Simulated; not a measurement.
## H6OSi2: structure from calculated spectroscopic constants

These gas-phase data were calculated for one isomer of H6OSi2 at PBE-D3(BJ)/def2-SVP (harmonic, unscaled wavenumbers; equilibrium rotational constants with average atomic masses):

| Property | Result |
| --- | --- |
| rotational constants | 14.84, 3.266, 2.874 GHz |
| all wavenumbers above 1500 cm⁻¹ | 3762, 2185, 2164, 2154, 2141, 2116 |
| dipole moment | 1.16 D (PBE0/def2-TZVPD) |

Candidates:

(1) `[SiH3]O[SiH3]`, a singlet
(2) `O[SiH2][SiH3]`, a singlet

Which candidate do the data belong to?

Candidate (2). The band at 3762 cm⁻¹ lies where the O–H stretch is expected; (1) has no mode between 3300 and 4000 cm⁻¹.

The same quantities for all candidates:

```
     rotational constants (GHz)         wavenumbers above 1500 cm⁻¹  dipole (D)  E above the lowest, PBE-D3(BJ)/def2-SVP (kcal/mol)
(1)         32.03, 2.926, 2.865  2194, 2190, 2163, 2162, 2157, 2151        0.40                                                 0.0
(2)         14.84, 3.266, 2.874  3762, 2185, 2164, 2154, 2141, 2116        1.16                                                18.9
```

Harmonic stretches to hydrogen usually lie a few per cent above observed fundamentals. Each candidate is one conformer. Programs: an electronic-structure code.

Timing: 6 timed runs behind this (inputs of 9 atoms) took 19 s to 3.1 min of wall time each (median 45 s), on one thread of AMD EPYC (Zen 3). Launch command: `dft run input.yaml --threads 1 --pin off --max-ram 2610MiB --events-out events.jsonl --progress --plain --runs-dir runs`. The hosts were shared, so the times are rough. The program was a development build.
